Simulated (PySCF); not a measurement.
# SiH2O2 (SMILES O[Si]O): a chain of runs, part 2 of 4

PySCF 2.14.0.

## 4. The intrinsic reaction coordinate at HF/DZVP2 (path step 0.2 bohr*amu^0.5) (run 3)

Input file run.py:

```python
import numpy
from pyscf import gto, scf
from pyscf.hessian import thermo

system = gto.Mole()
system.atom = [
    ('O', (-1.516223, -0.090223, -0.304908)),
    ('Si', (-0.121102, -0.519780, 0.369308)),
    ('O', (1.252559, 0.145393, 0.153175)),
    ('H', (-1.582955, 0.635538, -0.907137)),
    ('H', (1.130816, -1.026080, 1.072352)),
]
system.spin = 0
system.verbose = 3
system.basis = 'dzvp2'
system.max_memory = 1860
system.charge = 0
system.build()

mf = scf.RHF(system)
mf.kernel()
modes = thermo.harmonic_analysis(system, mf.Hessian().kernel())
print('lowest modes (1/cm)', numpy.round(modes['freq_wavenumber'][:3], 1))
w = numpy.sqrt(system.atom_mass_list(isotope_avg=True))[:, None]
mode = modes['norm_mode'][0] * w
mode /= numpy.linalg.norm(mode)
scanner = mf.nuc_grad_method().as_scanner()
x_ts, e_ts, ds = system.atom_coords() * w, mf.e_tot, 0.2  # mass-weighted, bohr amu^1/2
path = []
for sign in (1, -1):
    x, e_old = x_ts + sign * ds * mode, e_ts
    for k in range(1, 21):
        e, g = scanner(system.set_geom_(x / w, unit='bohr', inplace=False))
        if e > e_old:
            break
        path.append((sign * k * ds, e, x / w, g))
        d1 = -g / w / numpy.linalg.norm(g / w)
        g2 = scanner(system.set_geom_((x + 0.5 * ds * d1) / w, unit='bohr', inplace=False))[1] / w  # midpoint rule
        x, e_old = x - ds * g2 / numpy.linalg.norm(g2), e
path.sort(key=lambda p: p[0])
print('s (bohr amu^1/2)   E - E(TS) (kcal/mol)')
for s, e, x, g in path:
    print('%7.2f %10.3f' % (s, (e - e_ts) * 627.5095))
for s, e, x, g in (path[0], path[-1]):
    print('end at s = %.2f' % s)
    print(system.set_geom_(x, unit='bohr', inplace=False).tostring())
```

Started as:

```sh
OMP_NUM_THREADS=1 python run.py
```

The program printed:

```text
converged SCF energy = -439.753164541233
lowest modes (1/cm) [  0. +1974.4j 172.4   +0.j  326.1   +0.j ]

WARN: Mole.unit (angstrom) is changed to bohr

converged SCF energy = -439.755882236357
--------------- RHF_Scanner gradients ---------------
         x                y                z
0 O     0.0001417007     0.0062986596    -0.0050649118
1 Si    -0.0237818220    -0.0109690997     0.0032978156
2 O     0.0080342967    -0.0116330840     0.0112938166
3 H    -0.0012999072     0.0001761833    -0.0004436257
4 H     0.0169057319     0.0161273408    -0.0090830946
----------------------------------------------

WARN: Mole.unit (angstrom) is changed to bohr

converged SCF energy = -439.758997528388
--------------- RHF_Scanner gradients ---------------
         x                y                z
0 O     0.0001020383     0.0090291652    -0.0072818830
1 Si    -0.0328929060    -0.0155287222     0.0048487590
2 O     0.0110295785    -0.0159413166     0.0154819836
3 H    -0.0018401293     0.0002094020    -0.0005972014
4 H     0.0236014186     0.0222314717    -0.0124516581
----------------------------------------------

WARN: Mole.unit (angstrom) is changed to bohr

converged SCF energy = -439.763012502633
--------------- RHF_Scanner gradients ---------------
         x                y                z
0 O     0.0000748620     0.0111847746    -0.0090311972
1 Si    -0.0406891898    -0.0190671819     0.0058820605
2 O     0.0133629565    -0.0192005080     0.0186662116
3 H    -0.0023038275     0.0004117149    -0.0008694494
4 H     0.0295551988     0.0266712004    -0.0146476255
----------------------------------------------

WARN: Mole.unit (angstrom) is changed to bohr

converged SCF energy = -439.767726572803
--------------- RHF_Scanner gradients ---------------
         x                y                z
0 O    -0.0000673924     0.0132547521    -0.0107381267
1 Si    -0.0470385517    -0.0216657567     0.0064943746
2 O     0.0150937700    -0.0214932782     0.0209272763
3 H    -0.0026549037     0.0003249265    -0.0008816259
4 H     0.0346670777     0.0295793562    -0.0158018983
----------------------------------------------

WARN: Mole.unit (angstrom) is changed to bohr

converged SCF energy = -439.772964851929
--------------- RHF_Scanner gradients ---------------
         x                y                z
0 O    -0.0002463551     0.0145192458    -0.0118025129
1 Si    -0.0515027624    -0.0237415300     0.0071258578
2 O     0.0162282590    -0.0230417876     0.0224463584
3 H    -0.0029552470     0.0006722886    -0.0012327885
4 H     0.0384761055     0.0315917832    -0.0165369148
----------------------------------------------

WARN: Mole.unit (angstrom) is changed to bohr

converged SCF energy = -439.778558795041
--------------- RHF_Scanner gradients ---------------
         x                y                z
0 O    -0.0005409153     0.0160140205    -0.0130800216
1 Si    -0.0551029809    -0.0247764371     0.0071180383
2 O     0.0169484179    -0.0238515874     0.0232706323
3 H    -0.0031255344     0.0004508511    -0.0010937138
4 H     0.0418210126     0.0321631530    -0.0162149352
----------------------------------------------

WARN: Mole.unit (angstrom) is changed to bohr

converged SCF energy = -439.784386373755
--------------- RHF_Scanner gradients ---------------
         x                y                z
0 O    -0.0008478309     0.0165457805    -0.0135819630
1 Si    -0.0570138800    -0.0256054241     0.0073397969
2 O     0.0172046434    -0.0242128575     0.0236232214
3 H    -0.0032755742     0.0008911649    -0.0014847486
4 H     0.0439326417     0.0323813361    -0.0158963067
----------------------------------------------

WARN: Mole.unit (angstrom) is changed to bohr

converged SCF energy = -439.790322957433
--------------- RHF_Scanner gradients ---------------
         x                y                z
0 O    -0.0012781604     0.0175786259    -0.0145177761
1 Si    -0.0583694240    -0.0255019140     0.0069375420
2 O     0.0171880609    -0.0240959111     0.0235249342
3 H    -0.0032988465     0.0005634503    -0.0012252812
4 H     0.0457583700     0.0314557490    -0.0147194189
----------------------------------------------

WARN: Mole.unit (angstrom) is changed to bohr

converged SCF energy = -439.796294218941
--------------- RHF_Scanner gradients ---------------
         x                y                z
0 O    -0.0016831213     0.0175508332    -0.0145902870
1 Si    -0.0583493588    -0.0254546854     0.0069034078
2 O     0.0168306965    -0.0237544569     0.0231650801
3 H    -0.0033269676     0.0010662590    -0.0016382342
4 H     0.0465287513     0.0305920501    -0.0138399667
----------------------------------------------

WARN: Mole.unit (angstrom) is changed to bohr

converged SCF energy = -439.802212815713
--------------- RHF_Scanner gradients ---------------
         x                y                z
0 O    -0.0022097029     0.0182479148    -0.0152771616
1 Si    -0.0580127957    -0.0245646896     0.0062618246
2 O     0.0162945818    -0.0231322500     0.0225361625
3 H    -0.0032371128     0.0006413725    -0.0012736851
4 H     0.0471650296     0.0288076522    -0.0122471404
----------------------------------------------

WARN: Mole.unit (angstrom) is changed to bohr

converged SCF energy = -439.808038343155
[... 9 lines left out ...]
WARN: Mole.unit (angstrom) is changed to bohr
[... 1 line left out ...]
converged SCF energy = -439.813709855708
[... 9 lines left out ...]
WARN: Mole.unit (angstrom) is changed to bohr
[... 1 line left out ...]
converged SCF energy = -439.819208502527
[... 9 lines left out ...]
WARN: Mole.unit (angstrom) is changed to bohr
[... 1 line left out ...]
converged SCF energy = -439.82449078422
[... 9 lines left out ...]
WARN: Mole.unit (angstrom) is changed to bohr
[... 1 line left out ...]
converged SCF energy = -439.829550483983
[... 9 lines left out ...]
WARN: Mole.unit (angstrom) is changed to bohr
[... 1 line left out ...]
converged SCF energy = -439.834355810126
[... 9 lines left out ...]
WARN: Mole.unit (angstrom) is changed to bohr
[... 1 line left out ...]
converged SCF energy = -439.838905307194
[... 9 lines left out ...]
WARN: Mole.unit (angstrom) is changed to bohr
[... 1 line left out ...]
converged SCF energy = -439.843177446721
[... 9 lines left out ...]
WARN: Mole.unit (angstrom) is changed to bohr
[... 1 line left out ...]
converged SCF energy = -439.847148776846
[... 9 lines left out ...]
WARN: Mole.unit (angstrom) is changed to bohr
[... 1 line left out ...]
converged SCF energy = -439.850824805849
[... 9 lines left out ...]
WARN: Mole.unit (angstrom) is changed to bohr
[... 1 line left out ...]
converged SCF energy = -439.853819849661
[... 9 lines left out ...]
WARN: Mole.unit (angstrom) is changed to bohr
[... 1 line left out ...]
converged SCF energy = -439.856710522832
[... 9 lines left out ...]
WARN: Mole.unit (angstrom) is changed to bohr
[... 1 line left out ...]
converged SCF energy = -439.855548723419
[... 9 lines left out ...]
WARN: Mole.unit (angstrom) is changed to bohr
[... 1 line left out ...]
converged SCF energy = -439.860536887733
[... 9 lines left out ...]
WARN: Mole.unit (angstrom) is changed to bohr
[... 1 line left out ...]
converged SCF energy = -439.863835580837
[... 9 lines left out ...]
WARN: Mole.unit (angstrom) is changed to bohr
[... 1 line left out ...]
converged SCF energy = -439.86585709119
[... 9 lines left out ...]
WARN: Mole.unit (angstrom) is changed to bohr
[... 1 line left out ...]
converged SCF energy = -439.865231359672
[... 9 lines left out ...]
WARN: Mole.unit (angstrom) is changed to bohr
[... 1 line left out ...]
converged SCF energy = -439.86796996222
[... 9 lines left out ...]
WARN: Mole.unit (angstrom) is changed to bohr
[... 1 line left out ...]
converged SCF energy = -439.86357155108
[... 9 lines left out ...]
WARN: Mole.unit (angstrom) is changed to bohr
[... 1 line left out ...]
converged SCF energy = -439.756265943414
[... 9 lines left out ...]
WARN: Mole.unit (angstrom) is changed to bohr
[... 1 line left out ...]
converged SCF energy = -439.760240915432
[... 9 lines left out ...]
WARN: Mole.unit (angstrom) is changed to bohr
[... 1 line left out ...]
converged SCF energy = -439.765806259171
[... 9 lines left out ...]
WARN: Mole.unit (angstrom) is changed to bohr
[... 1 line left out ...]
converged SCF energy = -439.772825098008
[... 9 lines left out ...]
WARN: Mole.unit (angstrom) is changed to bohr
[... 1 line left out ...]
converged SCF energy = -439.781065455745
[... 9 lines left out ...]
WARN: Mole.unit (angstrom) is changed to bohr
[... 1 line left out ...]
converged SCF energy = -439.790196724512
[... 9 lines left out ...]
WARN: Mole.unit (angstrom) is changed to bohr
[... 1 line left out ...]
converged SCF energy = -439.79980722943
[... 9 lines left out ...]
WARN: Mole.unit (angstrom) is changed to bohr
[... 1 line left out ...]
converged SCF energy = -439.809412184162
[... 9 lines left out ...]
WARN: Mole.unit (angstrom) is changed to bohr
[... 1 line left out ...]
converged SCF energy = -439.818517015246
[... 9 lines left out ...]
WARN: Mole.unit (angstrom) is changed to bohr
[... 1 line left out ...]
converged SCF energy = -439.826626246971
[... 9 lines left out ...]
WARN: Mole.unit (angstrom) is changed to bohr

converged SCF energy = -439.833676885761
--------------- RHF_Scanner gradients ---------------
         x                y                z
0 O     0.0002449731    -0.0272573152     0.0220948824
1 Si     0.0726107381     0.0593236760    -0.0309545768
2 O    -0.0325046996     0.0042004610    -0.0110272450
3 H     0.0044843987    -0.0007191234     0.0016361082
4 H    -0.0448354104    -0.0355476984     0.0182508313
----------------------------------------------

WARN: Mole.unit (angstrom) is changed to bohr

converged SCF energy = -439.839517707527
--------------- RHF_Scanner gradients ---------------
         x                y                z
0 O     0.0001055612    -0.0276793950     0.0224036886
1 Si     0.0665529210     0.0604065289    -0.0332503348
2 O    -0.0276602004    -0.0090881685     0.0008582383
3 H     0.0043229554    -0.0007786820     0.0016463919
4 H    -0.0433212373    -0.0228602835     0.0083420160
----------------------------------------------

WARN: Mole.unit (angstrom) is changed to bohr

converged SCF energy = -439.844675352008
--------------- RHF_Scanner gradients ---------------
         x                y                z
0 O    -0.0001336953    -0.0276778842     0.0223465494
1 Si     0.0578510307     0.0602843478    -0.0351911156
2 O    -0.0276725242    -0.0064321037    -0.0012933107
3 H     0.0039985059    -0.0008555393     0.0016324281
4 H    -0.0340433170    -0.0253188206     0.0125054489
----------------------------------------------

WARN: Mole.unit (angstrom) is changed to bohr

converged SCF energy = -439.849135791921
--------------- RHF_Scanner gradients ---------------
         x                y                z
0 O    -0.0005559541    -0.0276869096     0.0222550553
1 Si     0.0516078821     0.0600678465    -0.0364793431
2 O    -0.0210925383    -0.0167664594     0.0086090148
3 H     0.0036924318    -0.0008881227     0.0015869990
4 H    -0.0336518215    -0.0147263547     0.0040282740
----------------------------------------------

WARN: Mole.unit (angstrom) is changed to bohr

converged SCF energy = -439.852936259782
--------------- RHF_Scanner gradients ---------------
         x                y                z
0 O    -0.0011205959    -0.0271648040     0.0217007141
1 Si     0.0439500711     0.0587780459    -0.0372310408
2 O    -0.0252133864    -0.0059126582    -0.0011369860
3 H     0.0032528648    -0.0010023058     0.0015762117
4 H    -0.0208689535    -0.0246982780     0.0150911011
----------------------------------------------

WARN: Mole.unit (angstrom) is changed to bohr

converged SCF energy = -439.856353133796
--------------- RHF_Scanner gradients ---------------
         x                y                z
0 O    -0.0018858454    -0.0268855466     0.0212957234
1 Si     0.0391379258     0.0576110997    -0.0374151728
2 O    -0.0130285729    -0.0211782543     0.0140680818
3 H     0.0028569727    -0.0009513802     0.0014422282
4 H    -0.0270804802    -0.0085959186     0.0006091393
----------------------------------------------

WARN: Mole.unit (angstrom) is changed to bohr

converged SCF energy = -439.858131912853
--------------- RHF_Scanner gradients ---------------
         x                y                z
0 O    -0.0026246034    -0.0257245596     0.0201840162
1 Si     0.0320711197     0.0555658196    -0.0374173509
2 O    -0.0309631710     0.0064361739    -0.0124736881
3 H     0.0023664685    -0.0012767740     0.0015902035
4 H    -0.0008498138    -0.0350006599     0.0281168194
----------------------------------------------

WARN: Mole.unit (angstrom) is changed to bohr

converged SCF energy = -439.861234877557
--------------- RHF_Scanner gradients ---------------
         x                y                z
0 O    -0.0034596830    -0.0256189633     0.0199030036
1 Si     0.0302146720     0.0541851846    -0.0367359258
2 O    -0.0079681767    -0.0200839207     0.0143690527
3 H     0.0020186476    -0.0009657736     0.0012572809
4 H    -0.0208054598    -0.0075165270     0.0012065887
----------------------------------------------

WARN: Mole.unit (angstrom) is changed to bohr

converged SCF energy = -439.860905073925
--------------- RHF_Scanner gradients ---------------
         x                y                z
0 O    -0.0046360768    -0.0234117215     0.0178429141
1 Si     0.0226539139     0.0512450362    -0.0361302014
2 O    -0.0380942907     0.0169542359    -0.0226525728
3 H     0.0014557324    -0.0018357257     0.0018284344
4 H     0.0186207213    -0.0429518249     0.0391114257
----------------------------------------------

WARN: Mole.unit (angstrom) is changed to bohr

converged SCF energy = -439.865241410609
--------------- RHF_Scanner gradients ---------------
         x                y                z
0 O    -0.0052617546    -0.0237936830     0.0180050716
1 Si     0.0221756647     0.0499667124    -0.0352084921
2 O    -0.0124284598    -0.0085425474     0.0039878828
3 H     0.0011194713    -0.0010877231     0.0011449841
4 H    -0.0056049216    -0.0165427589     0.0120705537
----------------------------------------------

WARN: Mole.unit (angstrom) is changed to bohr

converged SCF energy = -439.868119208007
--------------- RHF_Scanner gradients ---------------
         x                y                z
0 O    -0.0072159465    -0.0211878874     0.0154405628
1 Si     0.0172287385     0.0462652952    -0.0333745603
2 O    -0.0064030387    -0.0104698237     0.0069594903
3 H     0.0005997337    -0.0021163711     0.0018545653
4 H    -0.0042094870    -0.0124912131     0.0091199419
----------------------------------------------

WARN: Mole.unit (angstrom) is changed to bohr

converged SCF energy = -439.869561366857
--------------- RHF_Scanner gradients ---------------
         x                y                z
0 O    -0.0078156954    -0.0229344485     0.0167117604
1 Si     0.0146003560     0.0434408108    -0.0317064127
2 O     0.0129529091    -0.0246460584     0.0229633359
3 H    -0.0005132849     0.0008137120    -0.0007749183
4 H    -0.0192242847     0.0033259840    -0.0071937652
----------------------------------------------

WARN: Mole.unit (angstrom) is changed to bohr

converged SCF energy = -439.863375465199
--------------- RHF_Scanner gradients ---------------
         x                y                z
0 O    -0.0111035302    -0.0083921548     0.0041855743
1 Si     0.0134045645     0.0429597571    -0.0315977824
2 O    -0.0456494348     0.0248844261    -0.0308357876
3 H     0.0022194406    -0.0130216895     0.0110494975
4 H     0.0411289599    -0.0464303389     0.0471984982
----------------------------------------------
s (bohr amu^1/2)   E - E(TS) (kcal/mol)
  -2.20    -72.135
  -2.00    -67.608
  -1.80    -65.868
[... 21 lines of this table left out ...]
   2.80    -70.323
end at s = -2.20

WARN: Mole.unit (angstrom) is changed to bohr

O          -1.51365823       -0.05518563       -0.33263451
Si         -0.16141301       -0.56193043        0.39394482
O           1.28125357        0.14372338        0.16126554
H          -1.65141606        0.65380828       -0.93803268
H           1.82627753       -0.39956453        0.72847676
end at s = 2.80

WARN: Mole.unit (angstrom) is changed to bohr

O          -1.50668801       -0.12185916       -0.27708437
Si         -0.07501360       -0.50140201        0.36525671
O           1.23253130        0.18202509        0.11884041
H          -1.52772448        0.64704032       -0.90361851
H          -0.04199373       -1.62892738        1.28505327
```

It took 5.5 min on 1 thread of Intel Xeon at 2.50GHz (Skylake/Cascade Lake), shared host; peak memory 0.14 GiB.

Step by step:

| step | energy from the first frame kept (eV) | largest force (eV/Å) |
| --- | --- | --- |
| 0 | 0.0000 | 3.0643 |
| 1 | 0.1963 | 3.4282 |
| 2 | 0.2718 | 3.8192 |
| 3 | 0.4131 | 4.2318 |
| 4 | 0.6379 | 4.6620 |
| 5 | 0.9372 | 5.0775 |
| 6 | 1.3497 | 5.2112 |
| 7 | 1.8589 | 4.9187 |
| 8 | 2.3689 | 4.3503 |
| 9 | 2.7841 | 3.1455 |
| 10 | 3.0437 | 1.5713 |
| 11 | 3.0541 | 1.3574 |
| 12 | 2.8601 | 2.3304 |
| 13 | 2.5893 | 2.9392 |
| 14 | 2.2785 | 3.2360 |
| 15 | 1.9545 | 3.2927 |
| 16 | 1.6349 | 3.1757 |
| 17 | 1.3309 | 2.9379 |
| 18 | 1.0495 | 2.6201 |
| 19 | 0.7950 | 2.2546 |
| 20 | 0.5706 | 1.9209 |
| 21 | 0.3891 | 1.6363 |
| 22 | 0.3421 | 3.2815 |
| 23 | 0.1166 | 1.1216 |
| 24 | 0.0786 | 2.4886 |

## 5. A single-point energy at HF/DZVP2 (run 4)

Input file job.py:

```python
from pyscf import gto

system = gto.Mole()
system.atom = [
    ('O', (-1.443200, -0.105600, -0.275000)),
    ('Si', (-0.212000, -0.791300, 0.567700)),
    ('O', (1.036000, 0.187500, 0.068600)),
    ('H', (-1.231900, 0.648900, -0.836100)),
    ('H', (1.901100, -0.013100, 0.433400)),
]
system.verbose = 3
system.max_memory = 1860
system.basis = 'dzvp2'
system.charge = 0
system.spin = 0
system.build()

mf = system.RHF()
mf.kernel()

e_tot = mf.e_tot
print(f'total energy: {e_tot:.8f} hartree')
```

Started as:

```sh
OMP_NUM_THREADS=1 python job.py
```

The program printed:

```text
converged SCF energy = -439.89134295556
total energy: -439.89134296 hartree
```

Run time: 2.6 s. Hardware: 1 thread of Intel Xeon at 2.50GHz (Skylake/Cascade Lake), shared host; peak memory 0.13 GiB.

[end of part 2 of 4]
